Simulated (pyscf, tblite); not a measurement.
Cl–C(Cl)(Cl)–Cl + F atom (F•) → Cl atom (Cl•) + F–C(Cl)(Cl)–Cl: energy along the mass-weighted descent from the GFN2-xTB with spin polarisation saddle (tblite), relative to the relaxed reactant side, a complex of the molecules.

| s (amu^1/2 bohr) | E (kcal/mol) |
|---|---|
| -6.72 | 0.2 |
| -4.92 | 1.3 |
| -3.24 | 4.6 |
| -1.44 | 17.7 |
| 0.360 | 26.0 |
| 2.16 | 5.7 |
| 3.84 | -13.1 |
| 5.64 | -15.4 |
| 7.44 | -15.7 |
| 9.12 | -15.9 |
| 10.7 | -16.0 |

The GFN2-xTB with spin polarisation barrier from the reactant side is 112.9 kJ/mol. What does ωB97X-D3(BJ) (PySCF) give from its own reactant-side minimum, in def2-SVP and in def2-TZVP?

206.3 kJ/mol in the double-zeta basis after reoptimising the saddle, and 193.6 kJ/mol in the triple-zeta single point, so the tight-binding barrier lies 80.7 kJ/mol under the latter. The imaginary mode goes from 776i to 1687i cm⁻¹.
